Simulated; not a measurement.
`CCCO` + `CCO` → `CC(O)CCO` + CH₄  (formal exchange of groups at a C–C bond)

Gas-phase electronic energies from the program, PBE0-D4/def2-TZVP geometries. CCSD(T)/CBS is the MP2 limit (def2-TZVPP, def2-QZVPP) plus CCSD(T) − MP2 in def2-TZVPP, frozen cores. This one scheme is used for every species. Functionals use def2-TZVPP. One conformer a species, not always the lowest.

```csv
level,ΔE (kJ/mol)
ωB97X-V,-33.7
CCSD(T)/def2-TZVPP,-34.9
```

Q: What does CCSD(T)/CBS give? (An estimate is asked.)

A: the program gave: -34.4 kJ/mol. The listed levels differ from it by 0.7, -0.5 kJ/mol.

Largest T1 diagnostic among the species: 0.010.

The D4 term adds −7.9 kJ/mol with B3LYP and −4.6 kJ/mol with PBE0; it sums over pairs of atoms, weighted by their polarisabilities, and B3LYP, whose exchange is more repulsive, gets the larger term. In def2-TZVPP, CCSD(T) changes the Hartree–Fock value by −17.0 kJ/mol (the triples alone add −3.3 kJ/mol) and MP2 changes it by −18.9 kJ/mol.

B3LYP here is the variant with VWN-RPA as its local correlation; programs differ in this.

CCSD(T)/CBS has its own doubt, a few kJ/mol and more with outer-core shells, so smaller differences from it don't rank the levels.

Wall times of runs on species here (5 to 16 atoms): PBE0-D4/def2-TZVPP single point (4 runs), 0.25 to 11 s each on 2 threads, plus one NVIDIA H100 GPU for one of the runs; PBE0-D4/def2-TZVP vibrational analysis (3 runs), 1.7 s to 2.4 min each on 2 threads. The processor was AMD EPYC 7R13 (where recorded). Some hosts and some GPUs were shared with other jobs. The program was a development build.
